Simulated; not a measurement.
Rock-salt TiN was calculated with RPBE (PAW).

Settings: plane-wave cutoff 520 eV, 16×16×16 k mesh, Fermi–Dirac smearing 0.1 eV, perturbation theory, no spin polarisation, scalar-relativistic PAW data made under PBE.

Computed at the level's own relaxed cell.

```
TiN
1.0
    0.00000     2.13709     2.13709
    2.13709     0.00000     2.13709
    2.13709     2.13709     0.00000
Ti N
1 1
Direct
  0.00000   0.00000   0.00000
  0.50000   0.50000   0.50000
```

Harmonic phonon frequencies (cm⁻¹; i marks an imaginary mode):

| q point | frequencies |
|---|---|
| Γ | [?] |
| X | 249 249 285 503 503 529 |
| U | 221 264 279 510 522 530 |
| L | [?] |
| W | [?] |

Question: What belongs in the gaps?

Answer: 
- Γ, frequencies: 0 0 0 486 486 486
- L, frequencies: 173 173 258 510 510 572
- W, frequencies: 180 273 273 506 506 516

No imaginary mode appears at these points.

The program is a first-principles code.
